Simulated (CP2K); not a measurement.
**MNDOD run of SiO (SMILES O=[Si])**

What is the vertical ionisation energy of SiO at MNDOD? 

The results are computed with CP2K 2026.2.

3 further runs of the same task are left out: 3 set aside as unsound or not needed.

## (1) The structure to begin with

SiO has 2 atoms, charge 0, and is taken as a singlet. SMILES: `O=[Si]`. Geometry: relaxed at PBE0-D4/def2-TZVP.

Bond lengths: O1–Si2 1.509 Å.

## (2) Energy and forces at MNDOD

Contents of job.inp:

```
&FORCE_EVAL
  METHOD QUICKSTEP
  &DFT
    &QS
      METHOD MNDOD
      EPS_DEFAULT 1.0E-10
      &SE
        &COULOMB
          CUTOFF [angstrom] 50
          RC_RANGE [angstrom] 0
        &END COULOMB
        &EXCHANGE
          CUTOFF [angstrom] 50
          RC_RANGE [angstrom] 0
        &END EXCHANGE
      &END SE
    &END QS
    &POISSON
      PERIODIC NONE
      POISSON_SOLVER ANALYTIC
    &END POISSON
    ! SCF settings
    &SCF
      SCF_GUESS ATOMIC
      EPS_SCF 1.0E-07
      MAX_SCF 40
      &OT
        MINIMIZER DIIS
        PRECONDITIONER FULL_ALL
      &END OT
      &OUTER_SCF
        EPS_SCF 1.0E-07
        MAX_SCF 8
      &END OUTER_SCF
    &END SCF
    &PRINT
      &MOMENTS
        PERIODIC F
        REFERENCE COM
        MAX_MOMENT 1
      &END MOMENTS
      &MO_CUBES
        NLUMO 5
        NHOMO -1
        WRITE_CUBE F
      &END MO_CUBES
      &HIRSHFELD OFF
      &END HIRSHFELD
    &END PRINT
  &END DFT
  &SUBSYS
    &CELL
      ABC 11.3 10.5 10.6
      PERIODIC NONE
    &END CELL
    &COORD
      SCALED T
      O    0.44330088   0.52204762   0.46943396
      Si   0.55669912   0.47795238   0.53056604
    &END COORD
  &END SUBSYS
  &PRINT
    &FORCES ON
    &END FORCES
  &END PRINT
&END FORCE_EVAL

&GLOBAL
  PROJECT_NAME job
  RUN_TYPE ENERGY_FORCE
  PRINT_LEVEL MEDIUM
&END GLOBAL
```

Started as:

```
$ OMP_NUM_THREADS=1 cp2k.psmp -i job.inp -o job.out
```

What it wrote:

```text
CP2K| version string:                                       CP2K version 2026.2
[...]
 GLOBAL| Method name                                                        CP2K
[...]
 GLOBAL| Run type                                                   ENERGY_FORCE
[...]
                             - Atoms:                                          2
[...]
                             - Spherical basis functions:                     13
[...]
 Number of electrons:                                                         10
[...]
     1 OT DIIS     0.15E+00    0.0     0.45594023       -13.4291546683 -1.34E+01
[...]
    23 OT DIIS     0.15E+00    0.0     0.00000005       -14.9883675346 -1.69E-13
  *** SCF run converged in    23 steps ***
  Core-core repulsion energy [eV]:                            199.42024185553225
  Core Hamiltonian energy [eV]:                              -679.42618364917507
  Two-electron integral energy [eV]:                          144.30343885037084
  Electronic energy [eV]:                                    -607.27446422398964
  Total energy [eV]:                                         -407.85422236845744
  Atomic reference energy [eV]:                               406.96329156587461
  Heat of formation [kcal/mol]:                               -20.54535401567815
[...]
 SE_DIPOLE| Moment [Debye]         -1.94153761       0.70152327      -0.98182956
 SE_DIPOLE| Derivative [a.u.]       0.00000000       0.00000000       0.00000000
 *** WARNING in qs_scf_post_se.F:140 :: Printing of MO cube files not ***
 *** implemented for Semi-Empirical method.                           ***
 ENERGY| Total FORCE_EVAL ( QS ) energy [hartree]            -14.988367534648184
 FORCES| Atomic forces [hartree/bohr]
 FORCES|   Atom     x               y               z               |f|
 FORCES|      1 -1.08530241E-02  3.92146517E-03 -5.48835525E-03   1.27784218E-02
 FORCES|      2  1.08530241E-02 -3.92146517E-03  5.48835525E-03   1.27784218E-02
 FORCES| Sum     0.00000000E+00  0.00000000E+00  0.00000000E+00
 FORCES| Total atomic force                                       0.00000000E+00
[...]
```

Wall time 0.66 s (1 thread of Arm Neoverse N1, shared host); peak memory 0.14 GiB.

## (3) The doublet cation at the same level

Contents of mol.inp:

```
&global
  project_name mol
  run_type ENERGY_FORCE
  print_level MEDIUM
&end
&force_eval
  method QS
  &dft
    charge 1
    multiplicity 2
    unrestricted_kohn_sham T
    &qs
      method MNDOD
      eps_default 1.0E-10
      &se
        &coulomb
          cutoff [angstrom] 50
          rc_range [angstrom] 0
        &end
        &exchange
          cutoff [angstrom] 50
          rc_range [angstrom] 0
        &end
      &end
    &end
    &poisson
      periodic NONE
      poisson_solver ANALYTIC
    &end
    # self-consistent field
    &scf
      scf_guess ATOMIC
      eps_scf 1.0E-07
      max_scf 30
      &ot
        minimizer DIIS
        preconditioner FULL_SINGLE_INVERSE
      &end
      &outer_scf
        eps_scf 1.0E-07
        max_scf 10
      &end
    &end
    &print
      &moments
        periodic F
        reference COM
        max_moment 1
      &end
      &mo_cubes
        nlumo 5
        nhomo -1
        write_cube F
      &end
      &hirshfeld OFF
      &end
    &end
  &end
  &subsys
    # box in angstrom
    &cell
      abc 11.3 10.5 10.6
      periodic NONE
    &end
    &coord
      SCALED T
      O    0.44330088   0.52204762   0.46943396
      Si   0.55669912   0.47795238   0.53056604
    &end
  &end
  # extra output
  &print
    &forces ON
    &end
  &end
&end
```

Started as:

```
$ OMP_NUM_THREADS=1 cp2k.psmp -i mol.inp -o mol.out
```

What it wrote:

```text
CP2K| version string:                                       CP2K version 2026.2
[...]
 GLOBAL| Method name                                                        CP2K
[...]
 GLOBAL| Run type                                                   ENERGY_FORCE
[...]
                             - Atoms:                                          2
[...]
                             - Spherical basis functions:                     13
[...]
 Number of electrons:                                                          5
[...]
     1 OT DIIS     0.80E-01    0.0     0.36027005       -13.1245985831 -1.31E+01
[...]
    16 OT DIIS     0.80E-01    0.0     0.00000009       -14.6158699312 -2.15E-13
  *** SCF run converged in    16 steps ***
  Core-core repulsion energy [eV]:                            199.42024185553225
  Core Hamiltonian energy [eV]:                              -642.84291857457538
  Two-electron integral energy [eV]:                           91.40925924800347
  Electronic energy [eV]:                                    -597.13828895057361
  Total energy [eV]:                                         -397.71804709504141
  Atomic reference energy [eV]:                               406.96329156587461
  Heat of formation [kcal/mol]:                               213.20041922907848
[...]
 SE_DIPOLE| Moment [Debye]         -5.33280502       1.92686674      -2.69678459
 SE_DIPOLE| Derivative [a.u.]       0.00000000       0.00000000       0.00000000
 *** WARNING in qs_scf_post_se.F:140 :: Printing of MO cube files not ***
 *** implemented for Semi-Empirical method.                           ***
 ENERGY| Total FORCE_EVAL ( QS ) energy [hartree]            -14.615869931188049
 FORCES| Atomic forces [hartree/bohr]
 FORCES|   Atom     x               y               z               |f|
 FORCES|      1 -1.78758207E-04  6.46179453E-05 -9.03737694E-05   2.10469460E-04
 FORCES|      2  1.78758207E-04 -6.46179453E-05  9.03737694E-05   2.10469460E-04
 FORCES| Sum     0.00000000E+00  0.00000000E+00  0.00000000E+00
 FORCES| Total atomic force                                       0.00000000E+00
[...]
```

It took 1.4 s on 1 thread of Arm Neoverse N1, shared host; peak memory 0.14 GiB.

## (4) Summary of results

Level: MNDOD.

| quantity | value |
| --- | --- |
| singlet SiO: total energy | -14.98837 Eh |
| singlet SiO: dipole moment | 2.29 D |
| singlet SiO: heat of formation at this unrelaxed shape | -20.5 kcal/mol |
| singlet SiO: largest force on an atom | 0.657 eV/Å |
| doublet cation: total energy | -14.61587 Eh |
| doublet cation: heat of formation | 213.2 kcal/mol |
| doublet cation: largest force on an atom | 0.011 eV/Å |
| vertical ionisation energy (to the doublet cation) | 10.136 eV |

**Reading.** The vertical ionisation energy comes to 10.14 eV (234 kcal/mol). The largest force (singlet SiO) is 0.66 eV/Å: the shape isn't a stationary point for this species at this level.
